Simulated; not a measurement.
# Molecular dynamics of BClH4S

input.yaml

```yaml
crystal:
  periodic: [false, false, false]
  atoms:
    - { symbol: B, position_ang: [-0.086891, -0.260757, 0.052221] }
    - { symbol: H, position_ang: [-0.304424, 0.089517, 1.27797] }
    - { symbol: H, position_ang: [0.992205, 0.195563, -0.22519] }
    - { symbol: Cl, position_ang: [-1.535791, 0.113976, -0.932201] }
    - { symbol: S, position_ang: [0.264654, -2.247084, 0.279811] }
    - { symbol: H, position_ang: [-1.033062, -2.624589, 0.332744] }
    - { symbol: H, position_ang: [-0.115292, -1.018425, 1.247243] }
basis:
  gaussian: { orbitals: def2-SVP }
hamiltonian:
  xc: pbe0
md:
  timestep: 0.5
  n_steps: 200
  ensemble: nve
  temperature: 300.0
  initial_velocities: maxwell_boltzmann
  seed: 8997
```

Run as:

```bash
$ dft run input.yaml --threads 2 --pin off --max-ram 3072MiB --backend cpu --events-out ev --progress --plain --runs-dir out
```

It starts at the highest image of a converged band, a first-order saddle point between two minima.

Output, in part (one step line in 7, the closing report, with atoms numbered from 0):

```
md step     0: t =     0.00 fs  T =   300.0 K  F+E_penalty+E_count = -24082.60002006 eV  E_kin = 0.193890 eV  conserved = -24082.40613006 eV  (24 SCF iters)
md step     7: t =     3.50 fs  T =   228.1 K  F+E_penalty+E_count = -24082.55314718 eV  E_kin = 0.147453 eV  conserved = -24082.40569409 eV  (30 SCF iters)
md step    14: t =     7.00 fs  T =   223.9 K  F+E_penalty+E_count = -24082.55053477 eV  E_kin = 0.144681 eV  conserved = -24082.40585417 eV  (28 SCF iters)
md step    21: t =    10.50 fs  T =   295.4 K  F+E_penalty+E_count = -24082.59665582 eV  E_kin = 0.190922 eV  conserved = -24082.40573362 eV  (28 SCF iters)
md step    28: t =    14.00 fs  T =   450.1 K  F+E_penalty+E_count = -24082.69667006 eV  E_kin = 0.290890 eV  conserved = -24082.40578012 eV  (28 SCF iters)
md step    35: t =    17.50 fs  T =   714.3 K  F+E_penalty+E_count = -24082.86798980 eV  E_kin = 0.461662 eV  conserved = -24082.40632812 eV  (28 SCF iters)
md step    42: t =    21.00 fs  T =   896.6 K  F+E_penalty+E_count = -24082.98564870 eV  E_kin = 0.579481 eV  conserved = -24082.40616762 eV  (29 SCF iters)
md step    49: t =    24.50 fs  T =  1034.3 K  F+E_penalty+E_count = -24083.07482011 eV  E_kin = 0.668497 eV  conserved = -24082.40632350 eV  (29 SCF iters)
md step    56: t =    28.00 fs  T =  1100.7 K  F+E_penalty+E_count = -24083.11701254 eV  E_kin = 0.711384 eV  conserved = -24082.40562897 eV  (29 SCF iters)
md step    63: t =    31.50 fs  T =  1261.9 K  F+E_penalty+E_count = -24083.22127999 eV  E_kin = 0.815579 eV  conserved = -24082.40570137 eV  (29 SCF iters)
md step    70: t =    35.00 fs  T =  1407.9 K  F+E_penalty+E_count = -24083.31552638 eV  E_kin = 0.909952 eV  conserved = -24082.40557448 eV  (25 SCF iters)
md step    77: t =    38.50 fs  T =  1586.9 K  F+E_penalty+E_count = -24083.43122405 eV  E_kin = 1.025644 eV  conserved = -24082.40558004 eV  (29 SCF iters)
md step    84: t =    42.00 fs  T =  1692.9 K  F+E_penalty+E_count = -24083.49999832 eV  E_kin = 1.094091 eV  conserved = -24082.40590683 eV  (29 SCF iters)
md step    91: t =    45.50 fs  T =  1670.0 K  F+E_penalty+E_count = -24083.48527904 eV  E_kin = 1.079312 eV  conserved = -24082.40596693 eV  (29 SCF iters)
md step    98: t =    49.00 fs  T =  1602.7 K  F+E_penalty+E_count = -24083.44208513 eV  E_kin = 1.035836 eV  conserved = -24082.40624917 eV  (29 SCF iters)
md step   105: t =    52.50 fs  T =  1455.6 K  F+E_penalty+E_count = -24083.34696672 eV  E_kin = 0.940727 eV  conserved = -24082.40623963 eV  (29 SCF iters)
md step   112: t =    56.00 fs  T =  1384.2 K  F+E_penalty+E_count = -24083.30110840 eV  E_kin = 0.894589 eV  conserved = -24082.40651904 eV  (29 SCF iters)
md step   119: t =    59.50 fs  T =  1317.1 K  F+E_penalty+E_count = -24083.25756965 eV  E_kin = 0.851222 eV  conserved = -24082.40634768 eV  (24 SCF iters)
md step   126: t =    63.00 fs  T =  1335.1 K  F+E_penalty+E_count = -24083.26943763 eV  E_kin = 0.862890 eV  conserved = -24082.40654752 eV  (29 SCF iters)
md step   133: t =    66.50 fs  T =  1342.8 K  F+E_penalty+E_count = -24083.27403525 eV  E_kin = 0.867848 eV  conserved = -24082.40618772 eV  (29 SCF iters)
md step   140: t =    70.00 fs  T =  1371.5 K  F+E_penalty+E_count = -24083.29244376 eV  E_kin = 0.886422 eV  conserved = -24082.40602207 eV  (29 SCF iters)
md step   147: t =    73.50 fs  T =  1483.1 K  F+E_penalty+E_count = -24083.36433474 eV  E_kin = 0.958531 eV  conserved = -24082.40580384 eV  (29 SCF iters)
md step   154: t =    77.00 fs  T =  1665.7 K  F+E_penalty+E_count = -24083.48211585 eV  E_kin = 1.076567 eV  conserved = -24082.40554908 eV  (29 SCF iters)
md step   161: t =    80.50 fs  T =  1768.3 K  F+E_penalty+E_count = -24083.54884098 eV  E_kin = 1.142838 eV  conserved = -24082.40600313 eV  (29 SCF iters)
md step   168: t =    84.00 fs  T =  1615.5 K  F+E_penalty+E_count = -24083.44970479 eV  E_kin = 1.044116 eV  conserved = -24082.40558836 eV  (29 SCF iters)
md step   175: t =    87.50 fs  T =  1419.2 K  F+E_penalty+E_count = -24083.32305419 eV  E_kin = 0.917235 eV  conserved = -24082.40581905 eV  (29 SCF iters)
md step   182: t =    91.00 fs  T =  1283.0 K  F+E_penalty+E_count = -24083.23497919 eV  E_kin = 0.829183 eV  conserved = -24082.40579659 eV  (29 SCF iters)
md step   189: t =    94.50 fs  T =  1313.1 K  F+E_penalty+E_count = -24083.25470426 eV  E_kin = 0.848636 eV  conserved = -24082.40606856 eV  (29 SCF iters)
md step   196: t =    98.00 fs  T =  1386.3 K  F+E_penalty+E_count = -24083.30256426 eV  E_kin = 0.895975 eV  conserved = -24082.40658910 eV  (29 SCF iters)
md step   200: t =   100.00 fs  T =  1376.9 K  F+E_penalty+E_count = -24083.29586687 eV  E_kin = 0.889872 eV  conserved = -24082.40599494 eV  (25 SCF iters)
Total energy: -24083.29589708 eV, -885.0447999736 hartree
Atom 0 at     0.138975    -0.596153    -0.531950 Å, force     0.802411    -1.472584    -0.279655 eV/Å
Atom 1 at    -2.711070     3.401350     5.425144 Å, force    -0.017419    -1.045351     0.277601 eV/Å
Atom 2 at     1.181545    -0.130744    -0.944477 Å, force    -0.407096     0.176347     0.055195 eV/Å
Atom 3 at    -1.430065     0.018098    -0.820842 Å, force    -0.792186     1.112967    -0.010097 eV/Å
Atom 4 at     0.216593    -2.296444     0.102013 Å, force     0.867579     0.326466     0.397517 eV/Å
Atom 5 at    -0.843577    -2.199617     0.918110 Å, force    -0.470709    -0.143174    -0.163027 eV/Å
Atom 6 at    -2.699345     4.109749     5.237368 Å, force     0.017418     1.045329    -0.277534 eV/Å
Dipole moment:    -0.100565     0.032759     0.130069 e Å
```

All steps were run. The conserved energy stayed within 0.1 meV per atom of its start (net change 0.019 meV per atom), so the integration is sound. The system heated up, since it started high on the potential surface and ran downhill. A run of 0.1 ps of so small a system gives no equilibrium averages. The orbitals stay closed-shell, which can raise the energy where a bond breaks towards radicals; this wasn't checked here.

The step under study would form B1–S5, H2–H7 and break B1–H2, S5–H7. These pairs go: B1–S5 2.03 → 1.82 Å, H2–H7 1.12 → 0.73 Å, B1–H2 1.29 → 7.72 Å, S5–H7 1.61 → 8.71 Å. In the last frame they stand as after the step (other bonds may differ from the relaxed reactants and products). Also parted: B1–H7 1.42 → 7.97 Å. It ends as BClH2S + H2. Pairs count as bonded within 1.25 times the sum of covalent radii (0.12 Å more for H–H).

Last frame:

```xyz
7
Properties=species:S:1:pos:R:3
B 0.139 -0.596 -0.532
H -2.711 3.401 5.425
H 1.181 -0.131 -0.945
Cl -1.430 0.018 -0.821
S 0.217 -2.296 0.102
H -0.844 -2.200 0.918
H -2.699 4.110 5.237
```

The run took 6.6 min on 2 threads of Arm Neoverse N1, with other jobs on the host, peak memory 0.12 GiB.
